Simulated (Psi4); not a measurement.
**M06-L/cc-pCVDZ (sweep point 2) run of H4NP (SMILES N=[PH3])**

Aim: the vertical electron affinity of H4NP at M06-L/cc-pCVDZ (sweep point 2), from 2 runs. 

Program for the calculation: Psi4 1.11.

## 1. The molecule

H4NP has 6 atoms, charge 0, and is taken as a singlet. SMILES: `N=[PH3]`. Geometry: a GFN2-xTB relaxation, a rough one for these elements and not checked as a minimum.

Bond lengths: N1–P2 1.541 Å, N1–H3 1.008 Å, P2–H4 1.400 Å, P2–H5 1.400 Å, P2–H6 1.376 Å. Angles: N1–P2–H4 122.7°, N1–P2–H5 122.7°, N1–P2–H6 107.3°, P2–N1–H3 115.5°, H4–P2–H5 97.9°, H4–P2–H6 101.3°, H5–P2–H6 101.2°.

## 2. The energy at M06-L/cc-pCVDZ (sweep point 2)

input.dat reads:

```
memory 1.6 GB

molecule {
  0 1
  N      0.614450    -0.712610     0.868100
  P     -0.156770     0.225050    -0.081540
  H      1.035260    -1.519270     0.433750
  H     -1.299680    -0.179570    -0.781270
  H      0.465280     0.930830    -1.118320
  H     -0.658550     1.255570     0.679280
  symmetry c1
}

set {
  basis cc-pCVDZ
  puream true
  scf_type pk
  dft_radial_points 99
  dft_spherical_points 590
}

e_tot, wfn = energy('m06-l', return_wfn=True)
print_variables()
```

On the command line:

```bash
$ psi4 -n 1 input.dat output.dat
```

output.dat, cut to the lines that bear on the results:

```text
[...]
  Running in c1 symmetry.
[...]
  Nuclear repulsion =   66.191009531758780
[...]
  Multiplicity = 1
[...]
  Nalpha       = 13
  Nbeta        = 13
[...]
    Number of basis functions: 65
[...]
   @RKS iter   1:  -398.14645841841349    1.70640e-01   1.30262e-02 ADIIS/DIIS
[...]
   @RKS iter   9:  -398.44854324505127   -8.60655e-09   6.21175e-07 DIIS
[...]
    Orbital Energies [Eh]
    ---------------------
    Doubly Occupied:
       1A    -76.811298     2A    -14.112413     3A     -6.563842
       4A     -4.673369     5A     -4.672341     6A     -4.671443
       7A     -0.807769     8A     -0.602243     9A     -0.429252
      10A     -0.391096    11A     -0.374044    12A     -0.234995
      13A     -0.198193
[...]
  @RKS Final Energy:  -398.44854324505127
   => Energetics <=
    Nuclear Repulsion Energy =             66.1910095317587803
    One-Electron Energy =                -679.9934971374131010
    Two-Electron Energy =                 247.1199970444023677
    DFT Exchange-Correlation Energy =     -31.7660526837993302
    Empirical Dispersion Energy =           0.0000000000000000
    VV10 Nonlocal Energy =                  0.0000000000000000
    Total Energy =                       -398.4485432450512690
[...]
 Multipole Moments:
 ------------------------------------------------------------------------------------
     Multipole            Electronic (a.u.)      Nuclear  (a.u.)        Total (a.u.)
 ------------------------------------------------------------------------------------
 L = 1.  Multiply by 2.5417464519 to convert [e a0] to [Debye]
 Dipole X            :          0.1215696           -0.4762264           -0.3546568
 Dipole Y            :         -0.1013718            0.3972499            0.2958781
 Dipole Z            :          0.3045439           -1.1746566           -0.8701128
 Magnitude           :                                                    0.9850997
[...]
```

Run time: 17 s. Hardware: 1 thread of Intel Xeon Platinum 8488C (Sapphire Rapids), shared host; peak memory 1 GiB.

## 3. The doublet anion

calc.dat reads:

```
memory 1600 mb

molecule molecule1 {
  -1 2
  N      0.614450    -0.712610     0.868100
  P     -0.156770     0.225050    -0.081540
  H      1.035260    -1.519270     0.433750
  H     -1.299680    -0.179570    -0.781270
  H      0.465280     0.930830    -1.118320
  H     -0.658550     1.255570     0.679280
  symmetry c1
}

set basis cc-pCVDZ
set reference uks
set puream true
set scf_type pk
set dft_radial_points 99
set dft_spherical_points 590
set maxiter 150

energy_value = energy('m06-l')
print_variables()
```

On the command line:

```bash
$ psi4 -n 1 calc.dat calc.out
```

calc.out, cut to the lines that bear on the results:

```text
[...]
  Running in c1 symmetry.
[...]
  Nuclear repulsion =   66.191009531758780
[...]
  Multiplicity = 2
[...]
  Nalpha       = 14
  Nbeta        = 13
[...]
    Number of basis functions: 65
[...]
   @UKS iter   1:  -397.87826307894795    4.38836e-01   1.50730e-02 DIIS/ADIIS
[...]
   @UKS iter  13:  -398.32196905080491   -6.93029e-09   3.23510e-07 DIIS
[...]
   @S^2 Observed:                7.521732786E-01
[...]
    Orbital Energies [Eh]
    ---------------------
    Alpha Occupied:
       1A    -76.554658     2A    -13.869156     3A     -6.304805
       4A     -4.415191     5A     -4.415061     6A     -4.411263
       7A     -0.567405     8A     -0.361098     9A     -0.193684
      10A     -0.152534    11A     -0.134040    12A     -0.003630
      13A      0.032713    14A      0.224932
    Alpha Virtual:
      15A      0.249532    16A      0.277886    17A      0.298271
      18A      0.346257    19A      0.498797    20A      0.518883
      21A      0.604516    22A      0.653033    23A      0.684763
      24A      0.723034    25A      0.732642    26A      0.743597
[...]
  @UKS Final Energy:  -398.32196905080491
   => Energetics <=
    Nuclear Repulsion Energy =             66.1910095317587803
    One-Electron Energy =                -686.2986864013792001
    Two-Electron Energy =                 253.7678207603049714
    DFT Exchange-Correlation Energy =     -31.9821129414895147
    Empirical Dispersion Energy =           0.0000000000000000
    VV10 Nonlocal Energy =                  0.0000000000000000
    Total Energy =                       -398.3219690508049098
[...]
 Multipole Moments:
 ------------------------------------------------------------------------------------
     Multipole            Electronic (a.u.)      Nuclear  (a.u.)        Total (a.u.)
 ------------------------------------------------------------------------------------
 L = 1.  Multiply by 2.5417464519 to convert [e a0] to [Debye]
 Dipole X            :          0.4752291           -0.4762264           -0.0009973
 Dipole Y            :         -0.5659010            0.3972499           -0.1686512
 Dipole Z            :          0.6252879           -1.1746566           -0.5493687
 Magnitude           :                                                    0.5746740
[...]
```

It took 28 s on 1 thread of Intel Xeon Platinum 8488C (Sapphire Rapids), shared host; peak memory 1 GiB.

## 4. Summary of results

Level: M06-L/cc-pCVDZ (sweep point 2).

| quantity | value |
| --- | --- |
| singlet H4NP: total energy | -398.44854 Eh |
| singlet H4NP: dipole moment | 2.50 D |
| singlet H4NP: HOMO energy | -5.39 eV |
| singlet H4NP: LUMO energy | 0.71 eV |
| singlet H4NP: HOMO–LUMO gap | 6.10 eV |
| doublet anion: total energy | -398.32197 Eh |
| doublet anion: HOMO energy (highest over α and β) | 6.12 eV |
| doublet anion: LUMO energy (lowest over α and β) | 6.70 eV |
| doublet anion: ⟨S²⟩ | 0.752 |
| vertical electron affinity (to the doublet anion) | -3.444 eV |

What this shows: The anion lies 3.44 eV (79 kcal/mol) above the neutral: the electron isn't bound at this level, and such a value depends on the basis. Without diffuse functions anions come out too high. The HOMO of this anion lies above zero, so its frontier levels hang on the basis. The HOMO (doublet anion) lies at positive energy, 6.12 eV, as semi-local functionals often give for anions: either the electron is unbound or self-interaction and a compact basis push the level up; values depend on the basis.
